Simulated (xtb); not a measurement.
xtb was given the input below, a doublet dication at a fixed, unrelaxed geometry. With the default electronic smearing, the hole spreads over two nearly degenerate orbitals (occupations 1.61 and 1.39), so the energy and charges are those of a mixture, not of a single configuration.
```
$ xtb mol.xyz --gfn 2 --chrg 2 --uhf 1 --json

# file mol.xyz
10

C      0.88196835    -0.69035601    -0.06520633
C      2.33446101    -0.22289527    -0.00871853
C     -0.04521944     0.45133341    -0.21727741
H      0.63004599    -1.24911322     0.84093252
H      0.77187846    -1.39427599    -0.90612752
H      3.00027462    -1.07594315     0.09232763
Cl    -1.68930543     0.26027060     0.15334852
H      2.59685791     0.31448981    -0.91653331
H      2.48724108     0.43935498     0.83925443
H      0.20463477     1.31239464    -0.80956506
```

**Question.** What total energy does GFN2-xTB (xtb) give?

**Answer.** -12.7664 Eh

**Question.** Give the partial charges in atom order at the level GFN2-xTB.

**Answer.** C1 -0.08, C2 -0.13, C3 0.13, H4 0.27, H5 0.31, H6 0.24, Cl7 0.45, H8 0.26, H9 0.27, H10 0.27
